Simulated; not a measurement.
A nudged elastic band was laid between two geometries of ClHMg + H4Si (8 atoms, charge 0, multiplicity 1).

Computed with an electronic-structure code, UKS revPBE-D4/def2-SVP.

```yaml
movable_images: 9
climbing_image: yes
spring: 5.0 eV/Å²
optimiser: quadratic models (default)
start_path: through a guess of the saddle point
force_threshold: 0.05 eV/Å
iteration_limit: 60
end_points: relaxed
```

Image 0:

```xyz
8
Properties=species:S:1:pos:R:3
Mg -0.650 -1.575 -1.327
H -2.172 -1.514 -2.081
Cl 1.411 -2.022 -0.545
H -0.733 0.377 -0.089
Si 0.317 1.022 0.808
H -0.308 2.297 1.301
H 1.532 1.317 -0.017
H 0.604 0.098 1.951
```

Image 10:

```xyz
8
Properties=species:S:1:pos:R:3
Mg 0.279 -1.255 -0.138
H -1.516 -0.873 -2.011
Cl 0.112 -3.290 -1.054
H -1.547 -0.139 -1.781
Si 0.618 1.006 1.052
H -0.675 1.537 1.632
H 1.124 2.073 0.106
H 1.606 0.942 2.194
```

Q: What changes between the two ends?

A: Bonds broken: Mg1–H2, H4–Si5. Bonds formed: Mg1–Si5, H2–H4. ClHMg + H4Si becomes ClH3MgSi + H2.

Q: Give the energies along the band, and the barrier.

A: It converged. The highest image is number 5 of 0 to 10, 32.7 kcal/mol above the first end and 33.0 kcal/mol above the last; the last end lies 0.3 kcal/mol below the first. A vibrational analysis at the climbing image gives one clearly imaginary mode, 1207i cm⁻¹: a first-order saddle point. The orbitals stay closed-shell, which can raise the energy where a bond breaks towards radicals; this wasn't checked here.

| image | path coordinate (Å) | energy (kcal/mol) | Mg1–H2 (Å) | H4–Si5 (Å) | Mg1–Si5 (Å) |
| --- | --- | --- | --- | --- | --- |
| 0 | 0.00 | 0.0 | 1.70 | 1.52 | 3.50 |
| 1 | 0.59 | 0.6 | 1.70 | 1.52 | 3.63 |
| 2 | 1.17 | 1.5 | 1.70 | 1.51 | 3.70 |
| 3 | 1.76 | 4.0 | 1.70 | 1.51 | 3.56 |
| 4 | 2.34 | 14.3 | 1.72 | 1.57 | 3.18 |
| 5 | 2.93 | 32.7 | 1.84 | 1.92 | 2.85 |
| 6 | 3.77 | 8.3 | 2.36 | 2.57 | 2.59 |
| 7 | 4.61 | 0.3 | 2.76 | 3.16 | 2.57 |
| 8 | 5.46 | -0.3 | 2.63 | 3.79 | 2.58 |
| 9 | 6.30 | -0.3 | 2.62 | 3.76 | 2.58 |
| 10 | 7.14 | -0.3 | 2.62 | 3.74 | 2.58 |

Q: What is the geometry of the highest image?

A: 
```xyz
8
Properties=species:S:1:pos:R:3:forces:R:3
Mg -0.204 -1.353 -0.927 0.00 0.01 0.00
H -1.745 -0.375 -1.154 0.01 0.00 0.01
Cl 0.980 -3.171 -1.392 0.00 0.00 0.00
H -1.017 0.168 -0.443 0.00 -0.01 -0.01
Si 0.322 0.913 0.717 -0.01 0.00 0.01
H -0.592 2.074 1.030 0.00 0.00 0.00
H 1.593 1.490 0.134 0.00 0.00 -0.01
H 0.663 0.254 2.036 0.00 0.00 0.00
```

Q: What are the harmonic wavenumbers there?

A: 1207i, 64, 78, 188, 229, 238, 357, 480, 778, 859, 893, 901, 1066, 1304, 1593, 2107, 2128, 2139 cm⁻¹.

The band took 17 iterations and about 7 core-minutes.

The run took 3.7 min on 2 threads of AMD EPYC 7B13 (Zen 3), on a shared host, peak memory 0.2 GiB.
